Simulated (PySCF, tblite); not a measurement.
# C6H12: protonation

Aim: compute the protonation of C6H12 (`C=CCCCC`).

Computed with tblite 0.8.0 and PySCF 2.14.0 and routines of our own; the level stands in each step. Atoms count from 0.

## Step 1: The system as given

18 atoms, charge 0, multiplicity 1; geometry from: start built from the parent or by distance geometry.

## Step 2: Relaxing the molecule with GFN2-xTB

The job: settings as JSON, then the geometry in Å.

```
{"job": {"kind": "relax", "xc": "GFN2-xTB", "basis": "xTB"}, "charge": 0, "multiplicity": 1}
C     -2.639900    -0.626600     0.683800
C     -1.867800     0.448800     0.495000
C     -1.033400     0.688000    -0.720200
C      0.452800     0.788100    -0.475400
C      1.051600    -0.566300     0.002300
C      2.550300    -0.462100     0.165300
H     -2.766100    -1.376000    -0.087900
H     -3.207700    -0.739900     1.613500
H     -1.774100     1.172000     1.312400
H     -1.258200    -0.072000    -1.478800
H     -1.387900     1.647300    -1.155400
H      0.651400     1.534700     0.301900
H      0.941500     1.102000    -1.360200
H      0.843000    -1.337500    -0.763400
H      0.598500    -0.868600     0.937300
H      3.045900    -0.174300    -0.741100
H      2.815400     0.290700     0.938200
H      2.966900    -1.435700     0.489200
```

Launch:

```sh
OMP_NUM_THREADS=1 python redox_run.py task.json out
```

The driver reads the jobs from task.json and runs them one after another.

Log:

```text
step      E/eV     max force
  0    -515.13992    1.756
  1    -515.22930    0.702
  2    -515.23932    0.516
  3    -515.24518    0.152
  4    -515.24765    0.108
  5    -515.24909    0.110
  6    -515.25007    0.079
  7    -515.25057    0.066
  8    -515.25104    0.052
  9    -515.25140    0.052
 10    -515.25166    0.037
 11    -515.25185    0.040
 12    -515.25205    0.055
 13    -515.25227    0.058
 14    -515.25250    0.038
 15    -515.25269    0.033
 16    -515.25288    0.034
 17    -515.25306    0.041
 18    -515.25322    0.036
 19    -515.25335    0.025
 20    -515.25345    0.022
 21    -515.25354    0.025
 22    -515.25363    0.028
 23    -515.25371    0.025
 24    -515.25380    0.027
 25    -515.25390    0.026
 26    -515.25400    0.024
 27    -515.25410    0.024
 28    -515.25418    0.022
 29    -515.25424    0.021
 30    -515.25429    0.018
 31    -515.25434    0.020
 32    -515.25438    0.025
 33    -515.25443    0.023
 34    -515.25449    0.017
 35    -515.25455    0.016
 36    -515.25460    0.016
 37    -515.25466    0.020
 38    -515.25471    0.022
 39    -515.25477    0.021
 40    -515.25482    0.018
 41    -515.25487    0.018
 42    -515.25493    0.020
 43    -515.25498    0.021
 44    -515.25503    0.020
 45    -515.25508    0.015
 46    -515.25512    0.015
 47    -515.25517    0.019
 48    -515.25522    0.023
 49    -515.25528    0.018
 50    -515.25532    0.014
 51    -515.25534    0.010
```

Along the way: (not every step is listed)

```
step  energy from step 0 (eV)  largest force (eV/Å)
   0                   0.0000                1.7556
   1                  -0.0894                0.7024
   2                  -0.0994                0.5163
   3                  -0.1053                0.1517
   4                  -0.1077                0.1085
   5                  -0.1092                0.1105
   6                  -0.1102                0.0786
   7                  -0.1107                0.0660
   8                  -0.1111                0.0518
  11                  -0.1119                0.0399
  14                  -0.1126                0.0382
  17                  -0.1131                0.0406
  20                  -0.1135                0.0216
  23                  -0.1138                0.0250
  26                  -0.1141                0.0243
  29                  -0.1143                0.0207
  32                  -0.1145                0.0245
  35                  -0.1146                0.0156
  38                  -0.1148                0.0218
  41                  -0.1150                0.0177
  44                  -0.1151                0.0199
  46                  -0.1152                0.0151
  47                  -0.1153                0.0194
  48                  -0.1153                0.0226
  49                  -0.1154                0.0185
  50                  -0.1154                0.0142
  51                  -0.1154                0.0100
```

Distances of close pairs at the start and the end, largest changes first:

```
  bond  before (Å)  after (Å)  change (Å)
C3–H12       1.058      1.093      +0.034
 C3–C4       1.556      1.526      -0.030
C5–H16       1.111      1.088      -0.023
 C2–C3       1.510      1.532      +0.022
C5–H17       1.107      1.087      -0.020
 C0–H7       1.095      1.077      -0.018
 C0–C1       1.337      1.320      -0.018
C2–H10       1.111      1.094      -0.017
```

The next job starts from the end point, and lists it.

## Step 3: Infrared spectrum with GFN2-xTB

The job: settings as JSON, then the geometry in Å.

```
{"job": {"kind": "ir", "xc": "GFN2-xTB", "basis": "xTB"}, "charge": 0, "multiplicity": 1}
C     -2.614026    -0.621149     0.695451
C     -1.811319     0.410821     0.516556
C     -1.055937     0.699565    -0.741125
C      0.453019     0.788407    -0.492143
C      1.031250    -0.545276    -0.026996
C      2.533959    -0.462468     0.208593
H     -2.783320    -1.349300    -0.081154
H     -3.141872    -0.783823     1.620200
H     -1.659925     1.124534     1.316883
H     -1.260075    -0.075411    -1.482532
H     -1.400775     1.656257    -1.145538
H      0.650960     1.551983     0.263956
H      0.950885     1.098034    -1.414211
H      0.823307    -1.308928    -0.780153
H      0.532152    -0.847560     0.896155
H      3.049320    -0.180872    -0.707369
H      2.761686     0.280152     0.970322
H      2.923190    -1.422333     0.539796
```

Log:

```text
mode    cm-1     km/mol
  1      64.9      0.04
  2      75.2      0.01
  3     115.7      0.06
  4     228.5      0.01
  5     247.3      0.17
  6     305.1      0.78
  7     402.1      0.48
  8     460.4      0.54
  9     641.0      1.61
 10     783.3      7.87
 11     867.3      2.07
 12     876.3      1.16
 13     899.6     13.44
 14     930.6      0.56
 15     963.9      9.67
 16    1020.1      3.01
 17    1027.1     11.83
 18    1074.6      2.57
 19    1098.8      0.41
 20    1126.5      0.99
 21    1178.7      0.48
 22    1207.5      1.55
 23    1235.8      0.38
 24    1279.6      0.35
 25    1289.7      1.61
 26    1305.6      1.69
 27    1328.7      0.08
 28    1370.3      0.08
 29    1416.3      0.65
 30    1420.1      2.35
 31    1474.6      1.31
 32    1494.1      0.04
 33    1499.3      0.11
 34    1505.5      2.52
 35    1507.8      1.53
 36    1721.4     12.91
 37    2943.8     40.86
 38    2958.8      6.48
 39    2971.6     45.18
 40    2976.6     19.95
 41    2984.7     56.43
 42    2987.4     72.49
 43    3028.8     60.24
 44    3032.1     54.79
 45    3038.5     33.23
 46    3048.9     53.52
 47    3096.5     25.74
 48    3119.9     63.36
ZPE 428.448  H(298)-E 451.617  G(298)-E 345.554 kJ/mol  S 355.74 J/(mol K)
```

The strongest bands and the atoms that carry them (share of the mass-weighted mode):

```
cm⁻¹  km/mol                         atoms
2944    40.9                      H10 90 %
2972    45.2            H13 54 %, H12 16 %
2985    56.4             H9 44 %, H14 37 %
2987    72.5   H9 36 %, H14 26 %, H13 18 %
3029    60.2            H15 60 %, H16 29 %
3032    54.8  H16 47 %, H17 24 %, H15 20 %
3049    53.5                       H8 90 %
3120    63.4              H7 59 %, H6 30 %
```

## Step 4: Relaxing the molecule at PBE0-D3(BJ)/def2-SVP

Settings changed since step 3:

```diff
@@ -1,2 +1,2 @@
-{"job": {"kind": "ir", "xc": "GFN2-xTB", "basis": "xTB"}, "charge": 0, "multiplicity": 1}
+{"job": {"xc": "PBE0", "basis": "def2-SVP", "d3": "d3bj", "grid": 1, "kind": "geom"}, "charge": 0, "multiplicity": 1}
 C     -2.614026    -0.621149     0.695451
```

Log:

```text
step   0  E = -235.39091415  max force = 0.014439
step   1  E = -235.39312054  max force = 0.002663
step   2  E = -235.39314861  max force = 0.000154
step   3  E = -235.39314238  max force = 0.000165
step   4  E = -235.39314632  max force = 0.000077
optimisation converged
```

Wall time 36 s (1 thread of Arm Neoverse V1, shared host); peak memory 0.67 GiB.

Relaxation path:

```
step  energy from step 0 (eV)  largest force component (eV/Å)
   0                   0.0000                          0.7425
   1                  -0.0600                          0.1369
   2                  -0.0608                          0.0079
   3                  -0.0606                          0.0085
   4                  -0.0607                          0.0040
```

Distances of close pairs at the start and the end, largest changes first:

```
  bond  before (Å)  after (Å)  change (Å)
 C0–H6       1.078      1.095      +0.017
 C0–H7       1.077      1.093      +0.016
 C1–H8       1.083      1.099      +0.016
C5–H16       1.088      1.102      +0.014
 C0–C1       1.320      1.334      +0.014
C5–H15       1.088      1.102      +0.014
C5–H17       1.087      1.101      +0.013
C3–H11       1.093      1.106      +0.013
```

The end geometry stands in the next job.

```
                         at the end point                value
  point group (found at 0.08 Å tolerance)                   C1
rotational constants (GHz, main isotopes)  7.255, 1.663, 1.478
                        dipole moment (D)                 0.32
```

## Step 5: Harmonic vibrations (C₆H₁₂): PBE0-D3(BJ)/def2-SVP

The job: settings as JSON, then the geometry in Å.

```
{"job": {"xc": "PBE0", "basis": "def2-SVP", "d3": "d3bj", "grid": 2, "kind": "hessian"}, "charge": 0, "multiplicity": 1}
C     -2.654959    -0.641810     0.704890
C     -1.847698     0.403826     0.520560
C     -1.066873     0.695878    -0.721940
C      0.442870     0.775203    -0.485651
C      1.067689    -0.539769    -0.039988
C      2.566748    -0.444487     0.192776
H     -2.808013    -1.388451    -0.081555
H     -3.195972    -0.789882     1.643274
H     -1.721815     1.123715     1.341135
H     -1.286986    -0.069169    -1.486089
H     -1.408935     1.660745    -1.137511
H      0.652775     1.554452     0.270004
H      0.933091     1.118746    -1.413185
H      0.855913    -1.313293    -0.799804
H      0.566821    -0.886133     0.880142
H      3.097998    -0.141627    -0.724188
H      2.803629     0.300935     0.969266
H      2.989119    -1.407294     0.518336
```

Log:

```text
coarse grid: 13960 points
cycle   1  E = -235.3131049227  dE =  2.921e-01  |g| = 3.792e-01  |ddm| = 4.011e+00
cycle   2  E = -235.3112228070  dE =  1.882e-03  |g| = 4.028e-01  |ddm| = 8.867e-01
cycle   3  E = -235.3559817441  dE = -4.476e-02  |g| = 2.551e-02  |ddm| = 4.481e-01
cycle   4  E = -235.3560610714  dE = -7.933e-05  |g| = 1.802e-02  |ddm| = 4.604e-02
cycle   5  E = -235.3561396919  dE = -7.862e-05  |g| = 5.212e-03  |ddm| = 2.108e-02
cycle   6  E = -235.3561462325  dE = -6.541e-06  |g| = 1.743e-03  |ddm| = 6.282e-03
final grid: 131712 points
cycle   7  E = -235.3931184875  dE = -2.883e-05  |g| = 8.135e-03  |ddm| = 2.653e-02
cycle   8  E = -235.3931135273  dE =  4.960e-06  |g| = 9.306e-03  |ddm| = 1.762e-02
cycle   9  E = -235.3931366030  dE = -2.308e-05  |g| = 8.208e-04  |ddm| = 9.349e-03
cycle  10  E = -235.3931367704  dE = -1.674e-07  |g| = 2.274e-04  |ddm| = 9.803e-04
cycle  11  E = -235.3931367829  dE = -1.258e-08  |g| = 6.700e-05  |ddm| = 2.822e-04
cycle  12  E = -235.3931367841  dE = -1.139e-09  |g| = 1.514e-05  |ddm| = 7.985e-05
cycle  13  E = -235.3931367841  dE = -5.934e-11  |g| = 2.002e-06  |ddm| = 2.001e-05
converged SCF energy = -235.3931367841

mode    cm-1
  1      76.9
  2      87.8
  3     131.7
  4     246.7
  5     254.7
  6     306.5
  7     403.9
  8     468.8
  9     656.0
 10     748.2
 11     842.6
 12     849.1
 13     921.0
 14     938.3
 15     947.8
 16    1024.4
 17    1033.9
 18    1054.1
 19    1093.1
 20    1129.0
 21    1186.4
 22    1235.5
 23    1253.1
 24    1300.8
 25    1316.1
 26    1318.5
 27    1347.5
 28    1392.1
 29    1410.3
 30    1427.9
 31    1451.5
 32    1461.2
 33    1467.8
 34    1469.4
 35    1481.5
 36    1744.2
 37    3036.8
 38    3043.5
 39    3047.9
 40    3049.3
 41    3083.9
 42    3098.1
 43    3105.7
 44    3137.4
 45    3145.6
 46    3146.9
 47    3159.3
 48    3257.8
ZPE 435.384  H(298)-E 458.252  G(298)-E 352.828 kJ/mol  S 353.59 J/(mol K)
```

Wall time 9 min (1 thread of Arm Neoverse V1, shared host); peak memory 2.1 GiB.

Zero-point energy 435.38 kJ/mol (xTB gave 428.45).

## Step 6: Single point (C₆H₁₂): wB97X-D3(BJ)/def2-TZVP

Geometry: PBE0-D3(BJ)/def2-SVP.

Settings changed since step 5:

```diff
@@ -1,2 +1,2 @@
-{"job": {"xc": "PBE0", "basis": "def2-SVP", "d3": "d3bj", "grid": 2, "kind": "hessian"}, "charge": 0, "multiplicity": 1}
+{"job": {"kind": "sp", "xc": "wB97X", "basis": "def2-TZVP", "d3": "d3bj", "grid": 2}, "charge": 0, "multiplicity": 1}
 C     -2.654959    -0.641810     0.704890
```

Log:

```text
coarse grid: 13960 points
cycle   1  E = -236.0683449245  dE =  6.316e-01  |g| = 2.463e-01  |ddm| = 2.800e+00
cycle   2  E = -236.0843769803  dE = -1.603e-02  |g| = 1.134e-01  |ddm| = 3.109e-01
cycle   3  E = -236.0873745164  dE = -2.998e-03  |g| = 3.743e-02  |ddm| = 1.111e-01
cycle   4  E = -236.0877538069  dE = -3.793e-04  |g| = 8.563e-03  |ddm| = 4.420e-02
cycle   5  E = -236.0877712122  dE = -1.741e-05  |g| = 2.809e-03  |ddm| = 8.339e-03
cycle   6  E = -236.0877735412  dE = -2.329e-06  |g| = 5.849e-04  |ddm| = 4.274e-03
final grid: 131712 points
cycle   7  E = -236.0686513458  dE = -5.651e-05  |g| = 3.107e-03  |ddm| = 4.127e-02
cycle   8  E = -236.0686529445  dE = -1.599e-06  |g| = 1.981e-03  |ddm| = 5.617e-03
cycle   9  E = -236.0686538629  dE = -9.184e-07  |g| = 3.049e-04  |ddm| = 1.432e-03
cycle  10  E = -236.0686538872  dE = -2.432e-08  |g| = 1.633e-04  |ddm| = 6.113e-04
cycle  11  E = -236.0686538935  dE = -6.324e-09  |g| = 2.392e-05  |ddm| = 1.330e-04
converged SCF energy = -236.0686538935
```

It took 16 s on 1 thread of Arm Neoverse V1, shared host; peak memory 1.1 GiB.

## Step 7: Optimising the geometry with GFN2-xTB

This step treats C6H13+, `C[CH+]CCCC`.

The job: settings as JSON, then the geometry in Å.

```
{"job": {"kind": "relax", "xc": "GFN2-xTB", "basis": "xTB"}, "charge": 1, "multiplicity": 1}
C     -2.638700    -0.647900     0.699600
C     -1.858400     0.412500     0.497500
C     -1.049400     0.688300    -0.718700
C      0.440400     0.789800    -0.506300
C      1.064500    -0.543600    -0.028700
C      2.555700    -0.446200     0.184000
H     -2.807600    -1.382600    -0.092600
H     -3.184500    -0.780900     1.648300
H     -1.712800     1.116900     1.339900
H     -1.296300    -0.071800    -1.480800
H     -1.415900     1.656800    -1.144400
H      0.644300     1.547700     0.269900
H      0.921900     1.121100    -1.396600
H      0.863300    -1.315200    -0.808700
H      0.559300    -0.869200     0.880700
H      3.091600    -0.139700    -0.703200
H      2.804800     0.307100     0.972300
H      2.985600    -1.418700     0.514800
H     -1.878100    -1.114300     1.249900
```

Log:

```text
step      E/eV     max force
  0    -515.67307    4.932
  1    -516.05865    2.598
  2    -516.22467    1.546
  3    -516.45748    1.398
  4    -516.52314    0.919
  5    -516.57185    0.447
  6    -516.58928    0.431
  7    -516.60299    0.421
  8    -516.61664    0.371
  9    -516.62822    0.314
 10    -516.63858    0.310
 11    -516.64653    0.294
 12    -516.65155    0.176
 13    -516.65459    0.129
 14    -516.65674    0.111
 15    -516.65833    0.114
 16    -516.65951    0.090
 17    -516.66047    0.090
 18    -516.66129    0.075
 19    -516.66194    0.068
 20    -516.66249    0.065
 21    -516.66309    0.067
 22    -516.66390    0.084
 23    -516.66502    0.095
 24    -516.66646    0.091
 25    -516.66821    0.096
 26    -516.67028    0.116
 27    -516.67251    0.129
 28    -516.67445    0.104
 29    -516.67593    0.076
 30    -516.67721    0.074
 31    -516.67855    0.100
 32    -516.68017    0.105
 33    -516.68215    0.111
 34    -516.68451    0.115
 35    -516.68721    0.129
 36    -516.68999    0.170
 37    -516.69250    0.136
 38    -516.69375    0.179
 39    -516.69672    0.162
 40    -516.69911    0.136
 41    -516.70430    0.128
 42    -516.70587    0.127
 43    -516.70849    0.094
 44    -516.71011    0.106
 45    -516.71190    0.102
 46    -516.71363    0.083
 47    -516.71537    0.094
 48    -516.71648    0.089
 49    -516.71721    0.102
 50    -516.71793    0.054
 51    -516.71842    0.041
 52    -516.71878    0.042
 53    -516.71911    0.040
 54    -516.71933    0.032
 55    -516.71950    0.031
 56    -516.71964    0.026
 57    -516.71974    0.022
 58    -516.71984    0.025
 59    -516.71995    0.029
 60    -516.72009    0.029
 61    -516.72025    0.032
 62    -516.72041    0.029
 63    -516.72053    0.025
 64    -516.72065    0.035
 65    -516.72078    0.031
 66    -516.72093    0.034
 67    -516.72109    0.031
 68    -516.72127    0.038
 69    -516.72145    0.038
 70    -516.72160    0.025
 71    -516.72170    0.024
 72    -516.72177    0.027
 73    -516.72185    0.028
 74    -516.72197    0.035
 75    -516.72211    0.030
 76    -516.72224    0.032
 77    -516.72235    0.032
 78    -516.72247    0.032
 79    -516.72262    0.033
 80    -516.72277    0.027
 81    -516.72287    0.024
 82    -516.72293    0.023
 83    -516.72299    0.018
 84    -516.72306    0.024
 85    -516.72312    0.020
 86    -516.72317    0.018
 87    -516.72322    0.018
 88    -516.72329    0.018
 89    -516.72341    0.032
 90    -516.72358    0.037
 91    -516.72374    0.030
 92    -516.72385    0.022
 93    -516.72394    0.021
 94    -516.72406    0.031
 95    -516.72420    0.038
 96    -516.72434    0.036
 97    -516.72444    0.018
 98    -516.72452    0.017
 99    -516.72458    0.021
100    -516.72464    0.018
101    -516.72469    0.013
102    -516.72471    0.013
103    -516.72474    0.013
104    -516.72477    0.013
105    -516.72481    0.015
106    -516.72484    0.012
107    -516.72487    0.012
108    -516.72491    0.017
109    -516.72496    0.019
110    -516.72503    0.018
111    -516.72510    0.019
112    -516.72516    0.017
113    -516.72522    0.019
114    -516.72528    0.016
115    -516.72532    0.015
116    -516.72536    0.013
117    -516.72538    0.010
```

Step by step: (not every step is listed)

```
step  energy from step 0 (eV)  largest force (eV/Å)
   0                   0.0000                4.9319
   1                  -0.3856                2.5984
   2                  -0.5516                1.5461
   3                  -0.7844                1.3982
   4                  -0.8501                0.9186
   5                  -0.8988                0.4467
   6                  -0.9162                0.4309
   7                  -0.9299                0.4205
   8                  -0.9436                0.3709
  18                  -0.9882                0.0746
  28                  -1.0014                0.1042
  38                  -1.0207                0.1787
  48                  -1.0434                0.0886
  58                  -1.0468                0.0251
  68                  -1.0482                0.0378
  78                  -1.0494                0.0321
  88                  -1.0502                0.0183
  98                  -1.0514                0.0171
 108                  -1.0518                0.0171
 112                  -1.0521                0.0168
 113                  -1.0521                0.0194
 114                  -1.0522                0.0157
 115                  -1.0522                0.0150
 116                  -1.0523                0.0128
 117                  -1.0523                0.0096
```

Close pairs (by a distance rule), those that changed most:

```
  bond  before (Å)  after (Å)  change (Å)
 C0–C1       1.332      1.434      +0.102
 C1–C2       1.487      1.428      -0.059
C0–H18       1.048      1.100      +0.052
C5–H16       1.118      1.087      -0.032
 C2–C3       1.508      1.540      +0.031
C5–H17       1.114      1.087      -0.026
C3–H12       1.065      1.090      +0.025
C4–H13       1.115      1.091      -0.024
```

The final coordinates are the input of the step that follows.

## Step 8: Infrared spectrum with GFN2-xTB

The job: settings as JSON, then the geometry in Å.

```
{"job": {"kind": "ir", "xc": "GFN2-xTB", "basis": "xTB"}, "charge": 1, "multiplicity": 1}
C     -2.855127    -0.651194     0.743867
C     -1.746633     0.246008     0.597094
C     -1.002276     0.452273    -0.603499
C      0.498581     0.747733    -0.428246
C      1.229490    -0.539084    -0.035998
C      2.725269    -0.284862     0.064940
H     -3.155775    -1.143145    -0.178202
H     -3.703816    -0.152705     1.226803
H     -1.448639     0.818644     1.472632
H     -1.192233    -0.309656    -1.364898
H     -1.420755     1.400860    -0.990607
H      0.651712     1.508340     0.337713
H      0.905758     1.122662    -1.366950
H      1.045629    -1.315623    -0.780377
H      0.837651    -0.892991     0.921541
H      3.130714     0.040898    -0.889720
H      2.940944     0.475792     0.810414
H      3.234459    -1.202707     0.348339
H     -2.585168    -1.411368     1.492217
```

Log:

```text
mode    cm-1     km/mol
  1      65.7      6.68
  2      83.7      0.31
  3     102.0      3.73
  4     165.6     19.32
  5     230.4      1.20
  6     247.9      7.33
  7     292.8      1.35
  8     355.2      8.09
  9     497.0     16.64
 10     656.7     24.67
 11     730.9     36.03
 12     787.4      9.29
 13     830.8    122.18
 14     872.3     17.80
 15     924.3     16.78
 16     942.9     56.34
 17     959.4      6.90
 18    1018.8     34.01
 19    1073.8      0.23
 20    1083.6      2.14
 21    1111.4    102.18
 22    1192.8     23.70
 23    1211.3     74.92
 24    1219.6     50.87
 25    1239.0    104.62
 26    1248.9     10.54
 27    1270.4    261.47
 28    1282.7     66.13
 29    1296.8     27.28
 30    1323.5     23.20
 31    1342.2     36.89
 32    1382.2     87.30
 33    1408.6     23.10
 34    1464.1     43.87
 35    1467.0     11.35
 36    1474.8    105.27
 37    1481.4     12.73
 38    1485.6      9.95
 39    2801.2     68.72
 40    2880.5     43.61
 41    2950.7     84.96
 42    2959.7     31.13
 43    2971.0      2.10
 44    2991.1     10.69
 45    3007.4     19.36
 46    3010.8     23.09
 47    3019.8      4.93
 48    3042.1     15.34
 49    3048.0     10.53
 50    3053.4     21.67
 51    3056.7      3.17
ZPE 446.301  H(298)-E 471.448  G(298)-E 361.565 kJ/mol  S 368.55 J/(mol K)
```

The strongest bands and the atoms that carry them (share of the mass-weighted mode):

```
cm⁻¹  km/mol                                 atoms
 831   122.2                     H10 46 %, H8 14 %
1111   102.2                      C4 29 %, C3 27 %
1211    74.9                      H8 37 %, C0 12 %
1239   104.6           H14 31 %, H13 12 %, H9 12 %
1270   261.5                     H7 29 %, H18 23 %
1382    87.3    H6 22 %, C2 18 %, H7 18 %, C1 14 %
1475   105.3  C1 23 %, H12 13 %, H6 12 %, H11 12 %
2951    85.0                     H7 79 %, H18 15 %
```

[end of part 1 of 2]
